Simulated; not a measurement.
A nudged elastic band was laid between two geometries of C2H5O (8 atoms, charge 0, multiplicity 2).

Theory: UKS B3LYP-D4/def2-SVP.

```json
{
 "movable images": "7",
 "climbing image": "yes",
 "spring": "5.0 eV/Å²",
 "optimiser": "quadratic models (default)",
 "start path": "through a guess of the saddle point",
 "force threshold": "0.03 eV/Å",
 "iteration limit": "60",
 "end points": "relaxed"
}
```

Initial state:

```xyz
8
Properties=species:S:1:pos:R:3
C -0.452 0.597 -0.266
C 0.402 -0.562 0.243
O 1.687 -0.265 0.563
H -1.476 0.264 -0.499
H -0.010 1.028 -1.178
H -0.509 1.393 0.492
H 0.422 -1.406 -0.491
H -0.063 -1.049 1.137
```

Final state:

```xyz
8
Properties=species:S:1:pos:R:3
C -0.711 0.310 -0.650
C 0.211 -0.472 0.215
O 1.304 0.285 0.698
H -1.753 0.008 -0.785
H -0.296 1.076 -1.313
H 0.940 1.057 1.153
H 0.664 -1.310 -0.357
H -0.359 -0.955 1.038
```

(1) What changes between the two ends?

(2) What energy profile does the band end with?

(3) What is the geometry of the highest image?

(4) What are the harmonic wavenumbers there?

## Answers

(1) Bonds broken: C1–H6. Bonds formed: O3–H6.

(2) It converged. The highest image is number 4 of 0 to 8, 138.4 kJ/mol above the first end and 132.4 kJ/mol above the last; the last end lies 6.0 kJ/mol above the first. A vibrational analysis at the climbing image gives one clearly imaginary mode, 2008i cm⁻¹: a first-order saddle point.

```tsv
image	path coordinate (Å)	energy (kJ/mol)	C1–H6 (Å)	O3–H6 (Å)
0	0.00	0.0	1.10	2.75
1	0.52	3.4	1.10	2.59
2	1.05	9.3	1.10	2.48
3	1.57	37.6	1.11	1.93
4	2.10	138.4	1.36	1.26
5	2.61	30.5	2.01	0.98
6	3.12	12.9	2.37	0.97
7	3.63	8.0	2.52	0.97
8	4.14	6.0	2.56	0.97
```

(3) 
```xyz
8
Properties=species:S:1:pos:R:3
C -0.498 0.476 -0.396
C 0.268 -0.676 0.195
O 1.098 0.238 0.929
H -1.497 0.695 -0.003
H -0.299 0.757 -1.436
H 0.401 1.135 0.386
H 0.842 -1.281 -0.529
H -0.314 -1.343 0.854
```

(4) 2008i, 338, 717, 811, 935, 965, 1044, 1077, 1155, 1194, 1304, 1407, 1511, 1908, 3022, 3073, 3109, 3228 cm⁻¹.

Time of the run: 110 s on 2 threads of Intel(R) Xeon(R) Platinum 8488C (Sapphire Rapids), with other jobs on the host, peak memory 0.18 GiB.
